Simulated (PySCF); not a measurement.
PySCF input:

```python
from pyscf import gto, scf, dft

mol = gto.M(
    atom='''
    C     0.10850459    0.05504033   -0.05250686
    O     0.22328157    1.21371744   -0.51862629
    O    -1.20140996   -0.25340913    0.44854802
    H    -1.65579332    0.58035355    0.27135946
    C     1.01286197   -0.97365632    0.06482395
    H     0.72779788   -1.92009361    0.50193316
    H     2.02482319   -0.83103053   -0.28656900
    ''',
    basis='def2-tzvpd',
    charge=-1,
    spin=0,
    verbose=4,
)

mf = dft.RKS(mol, xc='m062x').density_fit(auxbasis='def2-universal-jkfit')
mf.grids.level = 4
mf.conv_tol = 1e-9
mf.max_cycle = 100
mf.max_memory = 1500
mf.kernel()
if not mf.converged:
    mf = mf.newton()
    mf.kernel(mf.make_rdm1())
mf.analyze()
```

Predict the final energy.

-228.48984 Eh (M06-2X/def2-TZVPD).

It need not be the lowest isomer of its formula. Whether it binds its extra electron was not tested at this geometry.
